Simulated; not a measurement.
`CCC(=O)OC` + `F/C=C/F` → `C/C(F)=C\F` + `COC(C)=O`  (formal exchange of groups at a C–C bond)

Program: an electronic-structure code. Geometries: PBE0-D4/def2-TZVP. ΔE: electronic, gas phase. CBS: MP2 limit from def2 TZ/QZ plus the TZ coupled-cluster correction, frozen cores. Double bonds are as drawn, so ΔE can hold a change between cis and trans. DFT in def2-TZVPP. B3LYP here is the variant with VWN-RPA as its local correlation; programs differ in this. One conformer a species, not always the lowest.

`CCC(=O)OC`:

Z-matrix (Å, degrees):
```
C
C 1 1.514
H 1 1.091 2 110.5
H 1 1.091 2 111.0 3 120.4
H 1 1.091 2 111.0 3 -120.3
C 2 1.503 1 112.9 3 -179.8
H 2 1.095 1 111.6 3 -58.8
H 2 1.094 1 111.7 3 58.9
O 6 1.341 2 111.0 1 -179.2
O 6 1.201 2 125.7 1 0.8
C 9 1.423 6 115.3 2 -179.9
H 11 1.088 9 105.9 6 179.8
H 11 1.091 9 110.7 6 -60.5
H 11 1.091 9 110.7 6 60.1
```

`F/C=C/F`:

Z-matrix (Å, degrees):
```
C
C 1 1.319
F 1 1.334 2 120.4
H 1 1.083 2 124.9 3 180.0
F 2 1.335 1 120.4 3 -180.0
H 2 1.083 1 124.9 3 0.0
```

`C/C(F)=C\F`:

```xyz
9

C    -1.009    0.090   -0.539
C     0.215    0.402    0.224
F     0.316    1.687    0.612
C     1.201   -0.411    0.564
F     1.177   -1.704    0.216
H    -1.022   -0.962   -0.818
H    -1.057    0.699   -1.447
H    -1.897    0.312    0.059
H     2.075   -0.113    1.128
```

`COC(C)=O`:

Cartesian coordinates in Å:
```
C 1.422 1.167 -0.149
O 0.484 0.176 -0.555
C -0.406 -0.186 0.381
C -1.344 -1.228 -0.144
O -0.426 0.281 1.488
H 0.909 2.086 0.140
H 2.012 0.815 0.698
H 2.061 1.343 -1.011
H -1.880 -0.842 -1.012
H -2.049 -1.508 0.635
H -0.782 -2.104 -0.472
```

Question: Is it downhill or uphill in electronic energy at CCSD(T)/CBS, and by how much? (Estimate.)

Answer: The calculation gave: Downhill: ΔE = -0.28 eV.

Question: What do these levels give: B3LYP-D4, r2SCAN0-D4, ωB97X-V, BHLYP, CCSD(T)/def2-SVP, MP2/CBS(def2)? (An estimate is asked.)

Answer: Computed: B3LYP-D4 -0.30, r2SCAN0-D4 -0.32, ωB97X-V -0.29, BHLYP -0.31, CCSD(T)/def2-SVP -0.25, MP2/CBS(def2) -0.29 eV.

Largest T1 diagnostic among the species: 0.014.

Leaving LDA and LC-ωPBE aside and taking each functional with its dispersion term where it has one, the values, not all of them listed here, spread over 0.04 eV, from B97M-V to ωB97X-V.

Wall-clock times of runs on species here (6 to 14 atoms): PBE0-D4/def2-TZVPP single point (4 runs), 0.65 to 6.5 s each on 2 to 4 threads; r2SCAN0-D4/def2-TZVPP single point (4 runs), 0.9 to 9 s each on 2 to 4 threads; B97M-V/def2-TZVPP single point (4 runs), 1.4 to 16 s each on 2 to 4 threads; PBE0-D4/def2-TZVP vibrational analysis (4 runs), 17 s to 2.2 min each on 2 to 4 threads, plus one NVIDIA H100 GPU for one of the runs. They ran on Arm Neoverse V1 or Intel Xeon Platinum 8488C (where recorded). Some hosts and some GPUs were shared, so the times are rough. The program was a development build.
